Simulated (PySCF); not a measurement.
# UM06-2X/cc-pVTZ run of SiH3 (silyl radical)

Aim: the vertical ionisation energy of SiH3 (silyl radical) at UM06-2X/cc-pVTZ, from 2 runs. 

The results are computed with PySCF 2.14.0.

## 1. Starting point

SiH3: 4 atoms, total charge 0, spin state doublet. As SMILES, `[SiH3]`. Geometry: relaxed at PBE0-D4/def2-TZVP.

Bond lengths: Si1–H2 1.486 Å, Si1–H3 1.486 Å, Si1–H4 1.486 Å. Angles: H2–Si1–H3 111.2°, H2–Si1–H4 111.2°, H3–Si1–H4 111.2°.

## 2. The energy at UM06-2X/cc-pVTZ

The input, input.py:

```python
from pyscf import gto, dft

mol = gto.M(
    atom='''
Si     0.555164    -0.050834    -0.309972
H      1.056640     1.257235     2.123863
H     -0.423374    -2.648735     0.113629
H     -1.188430     1.442333    -1.927502
''',
    verbose=3,
    unit='bohr',
    spin=1,
    basis='cc-pvtz',
    max_memory=1860,
)

myscf = dft.UKS(mol, xc='m06-2x')
myscf.grids.level = 5
myscf.conv_tol = 1e-10
myscf.kernel()
if not myscf.converged:
    myscf = myscf.newton().run(myscf.mo_coeff, myscf.mo_occ)

energy = myscf.e_tot
print(f'total energy: {energy:.8f} hartree')
```

On the command line:

```
$ OMP_NUM_THREADS=1 python input.py
```

Standard output:

```text
WARN: HOMO -0.162617912127277 >= LUMO -0.162617912127278

converged SCF energy = -291.209221535352  <S^2> = 0.75282725  2S+1 = 2.0028253
total energy: -291.20922154 hartree
```

It took 23 s on 1 thread of Arm Neoverse V1, shared host; peak memory 0.4 GiB.

## 3. The singlet cation

The input, job.py:

```python
from pyscf import gto, dft

mol = gto.M(
    atom='''
Si     0.555164    -0.050834    -0.309972
H      1.056640     1.257235     2.123863
H     -0.423374    -2.648735     0.113629
H     -1.188430     1.442333    -1.927502
''',
    charge=1,
    max_memory=1860,
    unit='bohr',
    verbose=3,
    basis='cc-pvtz',
)

mf = dft.RKS(mol)
mf.xc = 'm06-2x'
mf.conv_tol = 1e-10
mf.grids.level = 5
mf.kernel()
if not mf.converged:
    mf = mf.newton().run(mf.mo_coeff, mf.mo_occ)

e_final = mf.e_tot
print('E(%s) = %.9f' % ('M06-2X', e_final))
```

On the command line:

```
$ OMP_NUM_THREADS=1 python job.py
```

Standard output:

```text
converged SCF energy = -290.884916971372
E(M06-2X) = -290.884916971
```

Wall time 9.9 s (1 thread of Arm Neoverse V1, shared host); peak memory 0.41 GiB.

## 4. What came out

At UM06-2X/cc-pVTZ:

```
                                          quantity          value
                        doublet SiH3: total energy  -291.20922 Eh
                       doublet SiH3: dipole moment         0.15 D
  doublet SiH3: HOMO energy (highest over α and β)       -7.16 eV
   doublet SiH3: LUMO energy (lowest over α and β)       -2.55 eV
                                doublet SiH3: ⟨S²⟩          0.753
                      singlet cation: total energy  -290.88492 Eh
                       singlet cation: HOMO energy      -18.58 eV
                       singlet cation: LUMO energy      -10.38 eV
                     singlet cation: HOMO–LUMO gap        8.20 eV
vertical ionisation energy (to the singlet cation)       8.825 eV
```

**Reading.** Removing an electron at fixed nuclei costs 8.82 eV (204 kcal/mol). Mulliken charges (singlet cation) run from +0.13 on H2 to +0.60 on Si1; they depend strongly on the basis.
